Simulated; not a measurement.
Stretching the C1–S2 bond in CS (multiplicity 1 held). Energies count from the point at 1.532 Å.


Restricted levels (R-, RO-) in cc, def2 and unpolarised 6-31G sets keep to the state of the molecule at rest. Unrestricted levels (U-) break spin symmetry where that is lower. Full CI gives the lowest state of the spin. Left out are points that failed, MP2 points that dive below the minimum, some coupled-cluster points behind a jump of the amplitudes or a sharp parting from full CI or MRCI, small-basis points behind a change of solution, and semi-empirical points at long bonds. Of the coupled-cluster curves, these end over 12 kcal/mol above U-CCSD(T), on another limit or by the restricted method's failure: R-CCSDT(Q)/6-31G. That curve is shown past its breakdown: it dives below full CI at 2.298 Å, jumps far above it at 2.681 Å, and from there on does not describe the lowest singlet. Curves can end on different states.

Frozen-core correlation.

The values were computed with Gaussian orbitals. Values without a source in brackets are computed.

Energies in kJ/mol.

```json
[
 {"R (Å)": "1.226", "R-HF/6-31G": "586", "U-CCSD(T)/6-31G": "640", "R-CCSDT(Q)/6-31G": "641", "FCI/6-31G": "641"},
 {"R (Å)": "1.379", "R-HF/6-31G": "130", "U-CCSD(T)/6-31G": "160", "R-CCSDT(Q)/6-31G": "161", "FCI/6-31G": "161"},
 {"R (Å)": "1.532", "R-HF/6-31G": "0", "U-CCSD(T)/6-31G": "0", "R-CCSDT(Q)/6-31G": "0", "FCI/6-31G": "0"},
 {"R (Å)": "1.685", "R-HF/6-31G": "25", "U-CCSD(T)/6-31G": "-10", "R-CCSDT(Q)/6-31G": "-12", "FCI/6-31G": "-12"},
 {"R (Å)": "1.838", "R-HF/6-31G": "117", "U-CCSD(T)/6-31G": "51", "R-CCSDT(Q)/6-31G": "39", "FCI/6-31G": "39"},
 {"R (Å)": "2.068", "R-HF/6-31G": "287", "U-CCSD(T)/6-31G": "163", "R-CCSDT(Q)/6-31G": "138", "FCI/6-31G": "151"},
 {"R (Å)": "2.298", "R-HF/6-31G": "432", "U-CCSD(T)/6-31G": "272", "R-CCSDT(Q)/6-31G": "109", "FCI/6-31G": "258"},
 {"R (Å)": "2.681", "R-HF/6-31G": "561", "U-CCSD(T)/6-31G": "416", "R-CCSDT(Q)/6-31G": "702", "FCI/6-31G": "387"},
 {"R (Å)": "3.064", "R-HF/6-31G": "619", "U-CCSD(T)/6-31G": "479", "R-CCSDT(Q)/6-31G": "743", "FCI/6-31G": "455"},
 {"R (Å)": "3.524", "R-HF/6-31G": "652", "U-CCSD(T)/6-31G": "494", "R-CCSDT(Q)/6-31G": "776", "FCI/6-31G": "487"},
 {"R (Å)": "4.136", "R-HF/6-31G": "670", "U-CCSD(T)/6-31G": "498", "R-CCSDT(Q)/6-31G": "793", "FCI/6-31G": "499"},
 {"R (Å)": "4.902", "R-HF/6-31G": "677", "U-CCSD(T)/6-31G": "500", "R-CCSDT(Q)/6-31G": "left out", "FCI/6-31G": "502"},
 {"R (Å)": "6.128", "R-HF/6-31G": "680", "U-CCSD(T)/6-31G": "500", "R-CCSDT(Q)/6-31G": "798", "FCI/6-31G": "503"}
]
```

Doubts at one or more of the structures used: a restricted determinant that unrestricted orbitals would lower (R-HF/6-31G, R-CCSDT(Q)/6-31G); a spin-contaminated determinant (U-CCSD(T)/6-31G); T1 above 0.05 (U-CCSD(T)/6-31G, R-CCSDT(Q)/6-31G); the program's own flag: large difference (U-CCSD(T)/6-31G).
